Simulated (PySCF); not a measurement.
Static polarisabilities and like-pair C6 coefficients by linear response at PBE0/def2-SVPD (PySCF, frozen core in the response, non-relativistic, gas phase), PBE0-D3(BJ)/def2-SVP geometries, one conformer each; atomic units unless stated. Spin–orbit coupling is left out although an atom past zinc is present.

```json
{"label": "P", "species": "`FC(F)(F)SC1=CC=CN=C1` (C6H4F3NS)", "α": "97.2", "C6": "3828"}
{"label": "Q", "species": "`CC1=CC1(F)F` (C4H4F2)", "α": "46.9", "C6": "1018"}
{"label": "R", "species": "`N=O` (HNO)", "α": "14.2", "C6": "96.35"}
{"label": "S", "species": "`C=CC[SiH2][AsH2]` (C3H9AsSi)", "α": "100.7", "C6": "3371"}
{"label": "T", "species": "`COC1=C(C)[P@@]1(=S)CO` (C5H9O2PS)", "α": "116.4", "C6": "5121"}
{"label": "U", "species": "`C(C#C)(C)(F)F` (C4H4F2)", "α": "48.4", "C6": "1054"}
```

Q: Estimate the unlike-pair coefficients by the rule C6(AB) = 2·C6(AA)·C6(BB) / [C6(AA)·αB/αA + C6(BB)·αA/αB], and compare with the geometric mean, for PQ, PS, PT, QR, RS, RU, SU and TU.

A: 
```tsv
pair	combination rule	geometric mean	ratio
PQ	1970	1974	0.998
PS	3574	3592	0.995
PT	4425	4428	0.999
QR	313.2	313.2	1.000
RS	560.6	569.9	0.984
RU	318.5	318.7	1.000
SU	1863	1885	0.989
TU	2314	2323	0.996
```

The rule is exact for one-pole polarisabilities and never exceeds the geometric mean; the two meet where both partners have the same effective excitation energy. These unlike-pair values are estimates, not computed integrals.

Run times: 6 timed runs behind this (TDDFT PBE0/def2-SVPD; inputs of 3 to 18 atoms) took 1.3 s to 5.3 min of wall time each (median 78 s), on one thread of various Arm Neoverse and Intel Xeon processors (where recorded). Some hosts were shared, so the times are rough.
